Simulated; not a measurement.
## CH4 ··· CH3NO

The pair of CH4 (SMILES C, atoms 1–5) and CH3NO (SMILES NC=O, atoms 6–11), both closed shells, in one local arrangement (a lower one may exist), relaxed at PBE0-D4/def2-TZVP:

```csv
atom,x (Å),y (Å),z (Å)
C1,0.0522,0.0948,-2.0508
H2,-1.0176,-0.0996,-1.9591
H3,0.3688,0.7976,-1.2795
H4,0.2491,0.5193,-3.0348
H5,0.6083,-0.8390,-1.9532
N6,-0.2966,-0.6601,1.4354
C7,0.2004,0.4743,1.9716
O8,0.6266,1.4108,1.3401
H9,-0.3308,-0.7597,0.4341
H10,-0.6403,-1.4012,2.0177
H11,0.1798,0.4627,3.0784
```

Program: an electronic-structure code. Basis: def2-TZVPPD, with def2-QZVPPD for the basis limit. Cores are frozen in the correlated methods. B3LYP uses VWN-RPA correlation. Extrapolation: Hartree–Fock as exp(−7.88 √X), correlation as X^−2.97. Interaction energies count from these two fragments, frozen as in the pair, with the counterpoise correction; negative means bound.

Task: What is the interaction energy by CCSD(T) at an estimated basis limit (MP2 extrapolated from triple and quadruple zeta, plus CCSD(T) − MP2 in triple zeta)? (Judge from chemistry; the value comes from the calculation.)

Result: By the calculation: -1.54 kcal/mol. Hartree–Fock alone gives 0.21 kcal/mol at the basis limit, so without correlation the pair would not bind at this distance. It counts from the two fragments frozen as in the pair.

The same quantity by other methods in triple zeta, and each one's difference from that estimate:
```json
{"method": "PBE-D4", "E_int (kcal/mol)": "-1.71", "difference": "-0.17"}
{"method": "revPBE-D4", "E_int (kcal/mol)": "-1.31", "difference": "0.23"}
{"method": "BLYP-D4", "E_int (kcal/mol)": "-1.20", "difference": "0.34"}
{"method": "r2SCAN-D4", "E_int (kcal/mol)": "-1.53", "difference": "0.01"}
{"method": "B97M-V", "E_int (kcal/mol)": "-1.51", "difference": "0.03"}
{"method": "PBE0-D4", "E_int (kcal/mol)": "-1.63", "difference": "-0.09"}
{"method": "B3LYP-D4", "E_int (kcal/mol)": "-1.40", "difference": "0.13"}
{"method": "HSE06-D4", "E_int (kcal/mol)": "-1.63", "difference": "-0.09"}
{"method": "wB97X-V", "E_int (kcal/mol)": "-1.50", "difference": "0.04"}
{"method": "wB97M-V", "E_int (kcal/mol)": "-1.43", "difference": "0.11"}
{"method": "B2PLYP", "E_int (kcal/mol)": "-0.69", "difference": "0.85"}
{"method": "HF", "E_int (kcal/mol)": "0.21", "difference": "1.75"}
{"method": "MP2", "E_int (kcal/mol)": "-1.28", "difference": "0.25"}
{"method": "CCSD", "E_int (kcal/mol)": "-1.10", "difference": "0.44"}
{"method": "CCSD(T)", "E_int (kcal/mol)": "-1.34", "difference": "0.20"}
```
Differences are method less estimate.

Task: Which atoms make the shortest contact between the fragments?

Result: H3 and H9, 2.42 Å apart.

Basis-set superposition shift (counterpoise-corrected less uncorrected): CCSD(T) 0.35; MP2 0.34; HF 0.03; PBE0-D4 0.04; wB97M-V 0.05 kcal/mol.

T1 diagnostic: at most 0.017.

For scale, one of the runs: CCSD(T)/def2-TZVPPD, 270 basis functions, launched by `dft run in.yaml --threads 4 --pin off --events-out ev --progress --plain --max-ram 9574MiB`. The run took 48 s on 4 CPU threads of an AMD EPYC 9R45 (shared host), with 7.3 GiB of host memory at its peak.
